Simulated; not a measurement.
The input, for the program:

```yaml
crystal:
  periodic: [false, false, false]
  atoms:
    - {symbol: Si, position_ang: [0.000000, 0.000000, 2.398474]}
    - {symbol: C, position_ang: [0.000000, 0.000000, -0.659526]}
    - {symbol: H, position_ang: [0.000000, 0.000000, -1.738949]}
basis:
  gaussian: {orbitals: 6-31G, occupation: {up: {"A1": 7, "B1": 2, "B2": 2}, down: {"A1": 7, "B1": 2, "B2": 1}}}
magnetization: {spin_polarized: false, initial_magnetization: 1}
correlation: {method: fci, electrons: outside_noble_gas}
```

```sh
$ dft run in.yaml --threads 1 --pin off --events-out ev --progress --plain --max-ram 2393MiB
```

Output:

```
493 factors; integrals over basis functions are off by at most 9.1e-8 eV
mean field evaluation 1: about -8887.2092 eV, gradient 3.6e1 eV
mean field evaluation 2: about -8896.0023 eV, gradient 7.6e0 eV
mean field evaluation 4: about -8899.0385 eV, gradient 1.3e0 eV
mean field evaluation 8: about -8899.0598 eV, gradient 1.5e-4 eV
mean field -8899.05976088 eV, -327.0344142131 hartree, gradient 1.6e-6 eV, S^2 0.750000; 0 other end points of the search recorded, 0 dependent functions left out
mean field evaluation 16: about -8898.5389 eV, gradient 3.8e0 eV
unrestricted determinant -8901.07489142 eV, -327.1084688945 hartree, S^2 2.5601
6 core orbitals not correlated: weight in the atoms' cores, before any rotation towards them, 1.000 or more for the frozen orbitals, at most 0.000 for the correlated occupied ones
reference -8899.05976088 eV, -327.0344142131 hartree; 5, 4 occupied and 13, 14 virtual orbitals, 493 factors
state -8903.47362954 eV, -327.1966208944 hartree
Total energy: -8903.47362954 eV, -327.1966208944 hartree
```

Natural occupations: 1.9696 1.9470 1.6820 1.2773 0.9110 0.7128 0.3123 0.1194 0.0242 0.0083 0.0079 0.0064 0.0058 0.0051 0.0044 0.0027 0.0025 0.0014.

Ran on 1 thread of Intel Xeon Platinum 8488C, shared host: 55 s wall, 0.77 GiB peak host memory.
